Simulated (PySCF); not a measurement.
# Electronic absorption of C3H3N3

Compound: C3H3N3.
SMILES with atom numbers: `[cH:1]1[cH:2][n:3][n:4][cH:5][n:6]1` (hydrogens: H7 on C1; H8 on C2; H9 on C5)

Theory: TDDFT B3LYP/def2-SVPD, vertical, gas phase, core orbitals frozen in the response (PySCF 2.14.0, density-fitted response routines). Geometry: GFN2-xTB; no solvent, vibrations or thermal averaging.

| state | E (eV) | ν̃ (cm⁻¹) | f | symmetry | main configurations (H = HOMO, L = LUMO) |
| --- | --- | --- | --- | --- | --- |
| S1 | 2.93 | 23590 | 0.0042 | A″ | H→L (100%) |
| S2 | 3.64 | 29330 | 0.0001 | – | H→L+1 (100%) |
| S3 | 5.25 | 42340 | 0.0004 | – | H-2→L (99%) |
| S4 | 5.69 | 45900 | 0.0000 | – | H-3→L (99%) |
| S5 | 5.83 | 47060 | 0.068 | A′ | H-1→L (83%), H-4→L+1 (16%) |
| S6 | 5.95 | 47960 | 0.0028 | A″ | H-2→L+1 (100%) |
| S7 | 6.31 | 50920 | 0.0025 | A′ | H→L+2 (98%) |
| S8 | 6.47 | 52200 | 0.0033 | A″ | H-3→L+1 (99%) |

Triplets (Tamm–Dancoff): T1 2.24 eV, H→L (98%); T2 3.32 eV, H→L+1 (97%); T3 4.46 eV, H-2→L (87%).

The lowest singlet lies at 2.93 eV (424 nm, visible) and is very weak; its leading configuration is HOMO→LUMO (100%). The strongest level in the table is S5 at 5.83 eV (212 nm, f = 0.068). Löwdin shares by element: HOMO nitrogen 79%, carbon 7% or more; LUMO nitrogen 65%, carbon 18% or more (atoms not listed hold the other 17%). The oscillator strengths of these states sum to 0.081; summed over the whole spectrum of an exact calculation they would give the number of electrons, 42 (Thomas–Reiche–Kuhn). Weighted by f, the mean energy of these states is 5.72 eV. Orbital energies (eV): HOMO-3 -9.58, HOMO-2 -9.00, HOMO-1 -8.93, HOMO -6.74, LUMO -2.42, LUMO+1 -1.69, LUMO+2 0.45. S1 lies in the visible range (380 to 750 nm), at 424 nm, f = 0.0042; light of that wavelength is violet, and its complementary colour is yellow-green; a Tamm–Dancoff triplet lies at 553 nm, without intensity as long as spin–orbit coupling is left out. Symmetry labels in Cs follow from the direction of the transition dipole and are given only for states with f of 0.002 or more. Only the lowest 8 singlets were computed, as vertical energies without vibronic structure.

The TDDFT B3LYP/def2-SVPD run behind this (9 atoms in its input) needed 10 s on one thread (processor not recorded).
